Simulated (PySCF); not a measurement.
# C2H6Al (SMILES [CH2][AlH][CH3]): UCCSD(T)/3-21G

What is the vertical doublet–quartet gap of C2H6Al at UCCSD(T)/3-21G? Input form: a Python script.

Program for the calculation: PySCF 2.14.0.

**1. The system as given**

The species is C2H6Al (9 atoms), meant as a doublet with charge 0. As SMILES, `[CH2][AlH][CH3]`. The coordinates come from a PBE0-D4/def2-TZVP relaxation. This is one conformer, not always the lowest.

Bond lengths: C1–Al2 1.929 Å, Al2–C3 1.952 Å, C1–H4 1.090 Å, C1–H5 1.089 Å, Al2–H6 1.591 Å, C3–H7 1.093 Å, C3–H8 1.095 Å, C3–H9 1.096 Å. Some angles: C1–Al2–C3 121.1°, C1–Al2–H6 118.2°, C3–Al2–H6 120.7°, Al2–C1–H4 124.3°, Al2–C1–H5 124.1°, Al2–C3–H7 113.1°, Al2–C3–H8 111.1°, Al2–C3–H9 110.6°, H4–C1–H5 111.6°, H7–C3–H8 108.0°.

**2. The energy at UCCSD(T)/3-21G**

geometry.xyz reads:

```xyz
9
C2H6Al
C     -1.001700     0.881800    -1.329500
Al     0.228900     0.665000     0.139600
C      0.616200    -1.098800     0.880100
H     -1.528100     0.061200    -1.816400
H     -1.257300     1.842300    -1.775500
H      0.918900     1.966700     0.740100
H      0.137400    -1.910400     0.327000
H      1.694000    -1.291300     0.896200
H      0.280100    -1.162700     1.921100
```

input.py reads:

```python
from pyscf import gto, cc

mol = gto.M(
    atom='geometry.xyz',
    spin=1,
    verbose=4,
    max_memory=1860,
    basis='3-21g',
)

myscf = mol.UHF()
myscf.conv_tol = 1e-10
myscf.kernel()
if not myscf.converged:
    myscf = myscf.newton().run(myscf.mo_coeff, myscf.mo_occ)

mycc = cc.CCSD(myscf, frozen=7)
mycc.kernel()
e_t = mycc.ccsd_t()
e_tot = mycc.e_tot + e_t
print(f'total energy: {e_tot:.8f} hartree')
```

Started as:

```console
$ OMP_NUM_THREADS=1 python input.py
```

Standard output:

```text
PySCF version 2.14.0

[INPUT] num. atoms = 9
[INPUT] num. electrons = 31
[INPUT] charge = 0
[INPUT] spin (= nelec alpha-beta = 2S) = 1
[INPUT] symmetry False subgroup None
[INPUT] Mole.unit = angstrom
[INPUT] Symbol           X                Y                Z      unit          X                Y                Z       unit  Magmom
[INPUT]  1 C     -1.001700000000   0.881800000000  -1.329500000000 AA   -1.892938658977   1.666360496641  -2.512390882609 Bohr   0.0
[INPUT]  2 Al     0.228900000000   0.665000000000   0.139600000000 AA    0.432558309913   1.256667872836   0.263805766989 Bohr   0.0
[INPUT]  3 C      0.616200000000  -1.098800000000   0.880100000000 AA    1.164449237957  -2.076431065672   1.663147962230 Bohr   0.0
[INPUT]  4 H     -1.528100000000   0.061200000000  -1.816400000000 AA   -2.887690490948   0.115651238823  -3.432498532660 Bohr   0.0
[INPUT]  5 H     -1.257300000000   1.842300000000  -1.775500000000 AA   -2.375952656416   3.481442439286  -3.355208734165 Bohr   0.0
[INPUT]  6 H      0.918900000000   1.966700000000   0.740100000000 AA    1.736469335863   3.716524369182   1.398586304791 Bohr   0.0
[INPUT]  7 H      0.137400000000  -1.910400000000   0.327000000000 AA    0.259648369515  -3.610132788369   0.617940442733 Bohr   0.0
[INPUT]  8 H      1.694000000000  -1.291300000000   0.896200000000 AA    3.201196055013  -2.440203344651   1.693572552835 Bohr   0.0
[INPUT]  9 H      0.280100000000  -1.162700000000   1.921100000000 AA    0.529312287491  -2.197184565032   3.630352857902 Bohr   0.0

nuclear repulsion = 89.0041414890913
number of shells = 29
number of NR pGTOs = 75
number of NR cGTOs = 43
basis = 3-21g
ecp = {}

******** <class 'pyscf.scf.uhf.UHF'> ********
method = UHF
initial guess = minao
damping factor = 0
level_shift factor = 0
DIIS = <class 'pyscf.scf.diis.CDIIS'>
diis_start_cycle = 1
diis_space = 8
diis_damp = 0
SCF conv_tol = 1e-10
SCF conv_tol_grad = None
SCF max_cycles = 50
direct_scf = True
direct_scf_tol = 1e-13
number electrons alpha = 16  beta = 15
Set gradient conv threshold to 1e-05
init E= -318.97018521491
[... the frontier-level lines of each cycle are left out ...]

cycle= 1 E= -319.312494106053  delta_E= -0.342  |g|= 0.173  |ddm|= 1.64
cycle= 2 E= -319.341270179554  delta_E= -0.0288  |g|= 0.0592  |ddm|= 0.278
cycle= 3 E= -319.344455758835  delta_E= -0.00319  |g|= 0.0219  |ddm|= 0.0972
cycle= 4 E= -319.34512790592  delta_E= -0.000672  |g|= 0.00947  |ddm|= 0.0405
cycle= 5 E= -319.345361710933  delta_E= -0.000234  |g|= 0.00413  |ddm|= 0.0295
cycle= 6 E= -319.345402086272  delta_E= -4.04e-05  |g|= 0.00156  |ddm|= 0.0141
cycle= 7 E= -319.345406319048  delta_E= -4.23e-06  |g|= 0.000462  |ddm|= 0.00502
cycle= 8 E= -319.345406815981  delta_E= -4.97e-07  |g|= 0.000135  |ddm|= 0.00147
cycle= 9 E= -319.345406858998  delta_E= -4.3e-08  |g|= 2.73e-05  |ddm|= 0.000448
cycle= 10 E= -319.345406860324  delta_E= -1.33e-09  |g|= 8.64e-06  |ddm|= 7.49e-05
cycle= 11 E= -319.345406860463  delta_E= -1.39e-10  |g|= 3.14e-06  |ddm|= 2.45e-05
cycle= 12 E= -319.345406860487  delta_E= -2.39e-11  |g|= 7.1e-07  |ddm|= 1.25e-05
Extra cycle  E= -319.345406860488  delta_E= -6.25e-13  |g|= 4.01e-07  |ddm|= 1.36e-06
converged SCF energy = -319.345406860488  <S^2> = 0.75859173  2S+1 = 2.0085734

******** <class 'pyscf.cc.uccsd.UCCSD'> ********
CC2 = 0
CCSD nocc = (np.int64(9), np.int64(8)), nmo = (36, 36)
frozen orbitals 7
max_cycle = 50
direct = 0
conv_tol = 1e-07
conv_tol_normt = 1e-06
diis_space = 6
diis_start_cycle = 0
diis_start_energy_diff = 1e+09
Init t2, MP2 energy = -0.19591924457063
Init E_corr(UCCSD) = -0.195919244570796
cycle = 1  E_corr(UCCSD) = -0.220619633631881  dE = -0.0247003891  norm(t1,t2) = 0.0674742
cycle = 2  E_corr(UCCSD) = -0.228656808937496  dE = -0.00803717531  norm(t1,t2) = 0.0270728
cycle = 3  E_corr(UCCSD) = -0.233677367903054  dE = -0.00502055897  norm(t1,t2) = 0.0134709
cycle = 4  E_corr(UCCSD) = -0.233644450507173  dE = 3.29173959e-05  norm(t1,t2) = 0.00327964
cycle = 5  E_corr(UCCSD) = -0.233589559502541  dE = 5.48910046e-05  norm(t1,t2) = 0.0012899
cycle = 6  E_corr(UCCSD) = -0.233612979368456  dE = -2.34198659e-05  norm(t1,t2) = 0.000397814
cycle = 7  E_corr(UCCSD) = -0.233615264500159  dE = -2.2851317e-06  norm(t1,t2) = 0.000108512
cycle = 8  E_corr(UCCSD) = -0.233615207321071  dE = 5.71790881e-08  norm(t1,t2) = 4.33238e-05
cycle = 9  E_corr(UCCSD) = -0.233615301138753  dE = -9.38176813e-08  norm(t1,t2) = 2.06632e-05
cycle = 10  E_corr(UCCSD) = -0.233615358676952  dE = -5.75381995e-08  norm(t1,t2) = 9.08102e-06
cycle = 11  E_corr(UCCSD) = -0.233615231064623  dE = 1.27612329e-07  norm(t1,t2) = 3.6692e-06
cycle = 12  E_corr(UCCSD) = -0.233615141594232  dE = 8.94703913e-08  norm(t1,t2) = 1.36182e-06
cycle = 13  E_corr(UCCSD) = -0.233615096266343  dE = 4.53278885e-08  norm(t1,t2) = 6.33716e-07
UCCSD converged
E(UCCSD) = -319.5790219567539  E_corr = -0.2336150962663433
UCCSD(T) correction = -0.00486396486005645
total energy: -319.58388592 hartree
```

Wall time 3.6 s (1 thread of Intel Xeon Platinum 8259CL at 2.50GHz (Skylake/Cascade Lake), shared host); peak memory 0.18 GiB.

**3. The quartet at the same level**

input.py reads:

```python
from pyscf import gto, cc

molecule = gto.Mole()
molecule.atom = '''
C     -1.001700     0.881800    -1.329500
Al     0.228900     0.665000     0.139600
C      0.616200    -1.098800     0.880100
H     -1.528100     0.061200    -1.816400
H     -1.257300     1.842300    -1.775500
H      0.918900     1.966700     0.740100
H      0.137400    -1.910400     0.327000
H      1.694000    -1.291300     0.896200
H      0.280100    -1.162700     1.921100
'''
molecule.spin = 3
molecule.charge = 0
molecule.verbose = 3
molecule.max_memory = 1860
molecule.basis = '3-21g'
molecule.build()

calc0 = molecule.UHF()
calc0.conv_tol = 1e-10
calc0.kernel()
if not calc0.converged:
    calc0 = calc0.newton().run(calc0.mo_coeff, calc0.mo_occ)

mycc = cc.CCSD(calc0, frozen=7)
mycc.kernel()
e_t = mycc.ccsd_t()
e_final = mycc.e_tot + e_t
print('E(%s) = %.9f' % ('CCSD(T)', e_final))
```

Started as:

```console
$ OMP_NUM_THREADS=1 python input.py
```

Standard output:

```text
WARN: HOMO 0.0562452317154221 >= LUMO -0.299398813382646

WARN: HOMO -0.14579752438417 >= LUMO -0.167166110495404

converged SCF energy = -319.124896597298  <S^2> = 3.7779783  2S+1 = 4.0139648
E(UCCSD) = -319.3567962634972  E_corr = -0.2318996661992087
UCCSD(T) correction = -0.0053175333382335
E(CCSD(T)) = -319.362113797
```

Run time: 5.1 s. Hardware: 1 thread of Intel Xeon Platinum 8259CL at 2.50GHz (Skylake/Cascade Lake), shared host; peak memory 0.18 GiB.

**4. Outcome**

Level: UCCSD(T)/3-21G, 7 core orbitals frozen.

| quantity | value |
| --- | --- |
| doublet: total energy | -319.58389 Eh |
| doublet: dipole moment (Hartree–Fock density) | 0.66 D |
| doublet: HOMO energy (Hartree–Fock orbitals) (highest over α and β) | -10.29 eV |
| doublet: LUMO energy (Hartree–Fock orbitals) (lowest over α and β) | 1.05 eV |
| doublet: correlation energy (7 core orbitals frozen) | -238.5 mEh |
| doublet: (T) correction | -4.86 mEh |
| doublet: ⟨S²⟩ of the reference determinant | 0.759 |
| doublet: T1 diagnostic | 0.012 |
| quartet: total energy | -319.36211 Eh |
| quartet: dipole moment (Hartree–Fock density) | 5.03 D |
| quartet: HOMO energy (Hartree–Fock orbitals) (highest over α and β) | -4.01 eV |
| quartet: LUMO energy (Hartree–Fock orbitals) (lowest over α and β) | -2.48 eV |
| quartet: correlation energy (7 core orbitals frozen) | -237.2 mEh |
| quartet: (T) correction | -5.32 mEh |
| quartet: ⟨S²⟩ of the reference determinant | 3.778 |
| quartet: T1 diagnostic | 0.029 |
| vertical energy of the quartet above the doublet | 6.035 eV |

At this shape the quartet lies 6.03 eV (582 kJ/mol) above the doublet. The triples (doublet) make up 2.0 % of the correlation energy. Mulliken charges (quartet) of the mean-field density run from -0.86 on C3 to +0.51 on Al2; they depend strongly on the basis. The triples (quartet) make up 2.2 % of the correlation energy.
